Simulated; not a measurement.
Molecule: NO$_{2}$, net charge 0, doublet state. It need not be the lowest isomer of its formula. 
Coordinates optimised at B3LYP-D3(BJ)/def2-TZVP:
```xyz
3

N     -0.0002     0.0281    -0.3196
O      1.0977    -0.0235     0.1382
O     -1.0975    -0.0011     0.1415
```
Charge 0, spin multiplicity 2.

Quantity: atomisation energy (electronic, to ground-state atoms), in kcal/mol. Correlated levels leave the core frozen unless marked. UHF or UKS for open shells. No spin-orbit coupling. No relativistic terms. The coupled-cluster limit lacks core correlation, which all-electron functionals hold. Basis-set limits of correlation are two-point, X^-3; Hartree-Fock from the larger set.

```
level            program  atomisation energy (kcal/mol)
---------------  -------  -----------------------------
BLYP/def2-TZVPD  unnamed                          254.0
```

Task: Estimate the value at CCSD(T)/CBS(cc-pVTZ,cc-pVQZ) as computed with an electronic-structure code.

Result: 225.2 kcal/mol, so BLYP/def2-TZVPD differs from it by 28.8 kcal/mol.
